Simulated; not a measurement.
# UCCSD/6-31G(d,p) (spherical functions, accuracy low) run of MgF2 (SMILES [F][Mg][F])

Aim: the energy change on altering one bond length of MgF2 at UCCSD/6-31G** (spherical functions, accuracy low), from 2 runs. 

The results are computed with an electronic-structure code.

8 further runs of the same task are left out: 1 for a known fault of the program, 2 that didn't finish, 5 set aside as unsound or not needed.

**1. The structure to begin with**

MgF2: 3 atoms, total charge 0, spin state singlet. As SMILES, `[F][Mg][F]`. The shape is that of a PBE0-D4/def2-TZVP optimisation.

Bond lengths: F1–Mg2 1.746 Å, Mg2–F3 1.746 Å. Angles: F1–Mg2–F3 180.0°.

**2. Energy and gradient at UCCSD/6-31G(d,p) (spherical functions, accuracy low)**

File run.yaml:

```yaml
crystal:
  periodic: [false, false, false]
  atoms:
    - symbol: F
      position_ang: [-1.414800, 0.734800, -0.700800]
    - symbol: Mg
      position_ang: [-0.003600, -0.021600, -0.004400]
    - symbol: F
      position_ang: [1.407500, -0.778000, 0.691900]
basis:
  gaussian:
    orbitals: 6-31G_st__st_-spherical.json
total_charge: 0
magnetization:
  spin_polarized: true
correlation:
  method: ccsd
  frozen_orbitals: {F: 1, Mg: 1}
accuracy: low
output:
  forces: true
  orbitals: {seedname: orbitals}
```

The basis set 6-31G** is read from a file made from the Basis Set Exchange's data (not shown).

Started as:

```console
$ dft run run.yaml --threads 1 --pin off --max-ram 2610MiB --events-out events.jsonl --progress --plain --runs-dir runs
```

The program printed:

```text
Warning: RAYON_NUM_THREADS=1 ignored (pool sized by the plan → 1); use --threads N
Functional definition: HF
  name "HF"
  exchange = exact_x
  correlation = 0
394 factors; integrals over basis functions are off by at most 3.1e-4 eV
mean field evaluation 1: about -10843.1807 eV, gradient 3.1e1 eV
mean field evaluation 2: about -10843.2186 eV, gradient 3.1e1 eV
mean field evaluation 4: about -10846.4397 eV, gradient 7.0e-1 eV
mean field evaluation 8: about -10846.4444 eV, gradient 9.8e-4 eV
mean field evaluation 16: about -10846.4444 eV, gradient 2.1e-6 eV
mean field -10846.44436266 eV, -398.5994783437 hartree, gradient 2.1e-6 eV, S^2 0.000000; 0 other end points of the search recorded, 0 dependent functions left out
3 core orbitals not correlated: weight in the atoms' cores, before any rotation towards them, 1.000 or more for the frozen orbitals, at most 0.000 for the correlated occupied ones
reference -10846.44436266 eV, -398.5994783437 hartree; 12, 12 occupied and 31, 31 virtual orbitals, 394 factors
second order -10.48435660 eV of doubles, -0.00000000 eV of singles
cycle   1  -10.20331883 eV  change    2.8e-1 eV  update   9.6e-2
cycle   2  -10.43239872 eV  change   -2.3e-1 eV  update   2.9e-2
cycle   3  -10.49125248 eV  change   -5.9e-2 eV  update   1.6e-2
cycle   4  -10.49459347 eV  change   -3.3e-3 eV  update   4.0e-3
cycle   5  -10.49071143 eV  change    3.9e-3 eV  update   1.3e-3
cycle   6  -10.48999823 eV  change    7.1e-4 eV  update   4.4e-4
cycle   7  -10.49004362 eV  change   -4.5e-5 eV  update   1.5e-4
cycle   8  -10.49006831 eV  change   -2.5e-5 eV  update   5.3e-5
cycle   9  -10.49007600 eV  change   -7.7e-6 eV  update   2.0e-5
cycle  10  -10.49008496 eV  change   -9.0e-6 eV  update   6.4e-6
cycle  11  -10.49008348 eV  change    1.5e-6 eV  update   1.7e-6
the calculation of the forces begins
Total energy: -10856.93444614 eV, -398.9849818010 hartree
Atom 0 at    -1.414800     0.734800    -0.700800 Å, force     0.084188    -0.045108     0.041561 eV/Å
Atom 1 at    -0.003600    -0.021600    -0.004400 Å, force    -0.002193     0.001140    -0.001116 eV/Å
Atom 2 at     1.407500    -0.778000     0.691900 Å, force    -0.081995     0.043969    -0.040445 eV/Å
Dipole moment:     0.000066     0.000002     0.000068 e Å
```

It took 3 s on 1 thread of INTEL XEON PLATINUM 8581C at 2.30GHz (Emerald Rapids), shared host; peak memory 0.2 GiB.

**3. The distorted shape**

run.yaml: that of step 2 with these lines changed.

```diff
@@ -4,5 +4,5 @@
     - symbol: F
-      position_ang: [-1.414800, 0.734800, -0.700800]
+      position_ang: [-1.697033, 0.886087, -0.840066]
     - symbol: Mg
-      position_ang: [-0.003600, -0.021600, -0.004400]
+      position_ang: [-0.285833, 0.129687, -0.143666]
     - symbol: F
```

The basis set 6-31G** is read from a file made from the Basis Set Exchange's data (not shown).

Started as:

```console
$ dft run run.yaml --threads 1 --pin off --max-ram 2610MiB --events-out events.jsonl --progress --plain --runs-dir runs
```

The program printed:

```text
Warning: RAYON_NUM_THREADS=1 ignored (pool sized by the plan → 1); use --threads N
[... 4 set-up lines as earlier in the session ...]
394 factors; integrals over basis functions are off by at most 3.1e-4 eV
mean field evaluation 1: about -10841.8656 eV, gradient 3.2e1 eV
mean field evaluation 2: about -10841.8914 eV, gradient 3.2e1 eV
mean field evaluation 4: about -10845.4257 eV, gradient 8.7e-1 eV
mean field evaluation 8: about -10845.4314 eV, gradient 2.1e-4 eV
mean field evaluation 16: about -10845.4302 eV, gradient 4.4e-1 eV
mean field evaluation 32: about -10841.2043 eV, gradient 1.7e0 eV
mean field -10845.43140874 eV, -398.5622529738 hartree, gradient 4.3e-6 eV, S^2 0.000000; 0 other end points of the search recorded, 0 dependent functions left out
3 core orbitals not correlated: weight in the atoms' cores, before any rotation towards them, 1.000 or more for the frozen orbitals, at most 0.000 for the correlated occupied ones
reference -10845.43140874 eV, -398.5622529738 hartree; 12, 12 occupied and 31, 31 virtual orbitals, 394 factors
second order -10.64009715 eV of doubles, -0.00000000 eV of singles
cycle   1  -10.29752673 eV  change    3.4e-1 eV  update   1.1e-1
cycle   2  -10.55336218 eV  change   -2.6e-1 eV  update   3.7e-2
cycle   3  -10.62059730 eV  change   -6.7e-2 eV  update   2.0e-2
cycle   4  -10.62851354 eV  change   -7.9e-3 eV  update   6.4e-3
cycle   5  -10.62284849 eV  change    5.7e-3 eV  update   2.1e-3
cycle   6  -10.62127790 eV  change    1.6e-3 eV  update   8.0e-4
cycle   7  -10.62137860 eV  change   -1.0e-4 eV  update   3.0e-4
cycle   8  -10.62147503 eV  change   -9.6e-5 eV  update   1.1e-4
cycle   9  -10.62149104 eV  change   -1.6e-5 eV  update   5.0e-5
cycle  10  -10.62151408 eV  change   -2.3e-5 eV  update   1.8e-5
cycle  11  -10.62150772 eV  change    6.4e-6 eV  update   6.1e-6
cycle  12  -10.62150595 eV  change    1.8e-6 eV  update   2.1e-6
the calculation of the forces begins
Total energy: -10856.05291469 eV, -398.9525861177 hartree
Atom 0 at    -1.697033     0.886087    -0.840066 Å, force     0.203738    -0.109189     0.100554 eV/Å
Atom 1 at    -0.285833     0.129687    -0.143666 Å, force     2.920280    -1.565408     1.440964 eV/Å
Atom 2 at     1.407500    -0.778000     0.691900 Å, force    -3.124018     1.674597    -1.541518 eV/Å
Dipole moment:    -0.194166     0.104117    -0.095774 e Å
```

It took 3.3 s on 1 thread of INTEL XEON PLATINUM 8581C at 2.30GHz (Emerald Rapids), shared host; peak memory 0.2 GiB.

**4. Summary of results**

Level: UCCSD/6-31G** (spherical functions, accuracy low), 3 core orbitals frozen.

```
                                                          quantity          value
                                         first shape: total energy  -398.98498 Eh
                   first shape: dipole moment (correlated density)         0.00 D
                  first shape: HOMO energy (Hartree–Fock orbitals)      -15.04 eV
                  first shape: LUMO energy (Hartree–Fock orbitals)        0.76 eV
                first shape: HOMO–LUMO gap (Hartree–Fock orbitals)       15.81 eV
          first shape: correlation energy (3 core orbitals frozen)     -385.5 mEh
                                        first shape: T1 diagnostic          0.015
                             first shape: largest force on an atom     0.104 eV/Å
                                     distorted shape: total energy  -398.95259 Eh
               distorted shape: dipole moment (correlated density)         1.15 D
              distorted shape: HOMO energy (Hartree–Fock orbitals)      -13.70 eV
              distorted shape: LUMO energy (Hartree–Fock orbitals)        0.31 eV
            distorted shape: HOMO–LUMO gap (Hartree–Fock orbitals)       14.00 eV
      distorted shape: correlation energy (3 core orbitals frozen)     -390.3 mEh
                                    distorted shape: T1 diagnostic          0.017
                         distorted shape: largest force on an atom     3.865 eV/Å
energy change with the Mg2–F3 bond stretched from 1.746 to 2.095 Å       0.882 eV
```

With the Mg2–F3 bond stretched from 1.746 to 2.095 Å the energy rises by 0.88 eV (20.3 kcal/mol). The first shape isn't relaxed at this level, so the change isn't measured from a minimum. The accuracy setting (first shape) is loose, so the last digits carry no meaning. Mulliken charges (distorted shape) run from -0.57 on F1 to +1.11 on Mg2. The accuracy setting (distorted shape) is loose, so the last digits carry no meaning.
